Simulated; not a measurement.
Born–Oppenheimer molecular dynamics of CH7B (9 atoms, charge 0, multiplicity 1). It starts at the highest image of a converged band, a first-order saddle point between two minima.

Theory: RKS B3LYP-D4/def2-SVP.

* ensemble: NVE (velocity Verlet)
* time step: 0.5 fs
* steps asked: 200
* starting velocities drawn for: 300 K
* seed: 6860

First frame:

```xyz
9
Properties=species:S:1:pos:R:3
B 0.213 -0.824 0.253
C -0.365 0.832 -0.059
H -0.711 -1.571 0.066
H 0.869 -0.796 1.263
H 0.571 -0.076 -0.700
H 1.054 -1.077 -0.692
H -0.972 0.980 -0.965
H -1.032 0.890 0.809
H 0.372 1.644 0.025
```

What does the run give?

The run went to its last step.

```json
{"steps done": "200", "time covered": "100 fs", "mean temperature over the second half": "917 K", "spread of the potential energy over the second half": "8.8 meV per atom", "mean potential energy of the second half above the start": "-62.0 meV per atom"}
```

The conserved energy stayed within 0.38 meV per atom of its start (net change -0.19 meV per atom), so the integration is sound. The system heated up, since it started high on the potential surface and ran downhill. A run of 0.1 ps of so small a system gives no equilibrium averages. The orbitals stay closed-shell, which can raise the energy where a bond breaks towards radicals; this wasn't checked here.

What happens to the structure?

The step under study would form B1–H6, C2–H5 and break B1–C2, H5–H6. These pairs go: B1–H6 1.29 → 1.21 Å, C2–H5 1.45 → 1.08 Å, B1–C2 1.78 → 4.93 Å, H5–H6 1.11 → 4.05 Å. In the last frame they stand as after the step (other bonds may differ from the relaxed reactants and products). Also parted: B1–H5 1.26 → 4.73 Å. It ends as BH3 + CH4. Pairs count as bonded within 1.25 times the sum of covalent radii (0.12 Å more for H–H). This is one draw of velocities; another would differ in detail.

How do temperature and energy run in time?


```json
{"time (fs)": "0.0", "T (K)": "300", "potential energy less start (eV)": "0.000", "conserved less start (meV/atom)": "0.00"}
{"time (fs)": "8.0", "T (K)": "92", "potential energy less start (eV)": "0.190", "conserved less start (meV/atom)": "0.21"}
{"time (fs)": "16.0", "T (K)": "410", "potential energy less start (eV)": "-0.099", "conserved less start (meV/atom)": "0.00"}
{"time (fs)": "24.0", "T (K)": "649", "potential energy less start (eV)": "-0.315", "conserved less start (meV/atom)": "0.12"}
{"time (fs)": "32.0", "T (K)": "748", "potential energy less start (eV)": "-0.403", "conserved less start (meV/atom)": "0.20"}
{"time (fs)": "40.0", "T (K)": "883", "potential energy less start (eV)": "-0.527", "conserved less start (meV/atom)": "0.04"}
{"time (fs)": "48.0", "T (K)": "881", "potential energy less start (eV)": "-0.524", "conserved less start (meV/atom)": "0.18"}
{"time (fs)": "56.0", "T (K)": "1040", "potential energy less start (eV)": "-0.671", "conserved less start (meV/atom)": "-0.15"}
{"time (fs)": "64.0", "T (K)": "953", "potential energy less start (eV)": "-0.591", "conserved less start (meV/atom)": "-0.06"}
{"time (fs)": "72.0", "T (K)": "869", "potential energy less start (eV)": "-0.513", "conserved less start (meV/atom)": "0.17"}
{"time (fs)": "80.0", "T (K)": "903", "potential energy less start (eV)": "-0.545", "conserved less start (meV/atom)": "0.07"}
{"time (fs)": "88.0", "T (K)": "880", "potential energy less start (eV)": "-0.524", "conserved less start (meV/atom)": "0.11"}
{"time (fs)": "96.0", "T (K)": "971", "potential energy less start (eV)": "-0.608", "conserved less start (meV/atom)": "-0.17"}
```

Time of the run: 3.6 min on 1 CPU thread of a shared host.
